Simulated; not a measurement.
**Surface energy of the (110) face of bcc K at several levels of theory**

No measured value is used here.

| level (code) | value (J/m²) |
|---|---|
| LDA | 0.13 |
| PBE | 0.11 |
| PBEsol | [?] |

Q: Complete the blanks.

A: 
- PBEsol, value (J/m²): 0.12

Computed faces are unreconstructed. Each level is taken at its own relaxed cell. The program's density-functional and Hartree–Fock values are scalar-relativistic unless marked +SOC, with PAW data made under PBE.
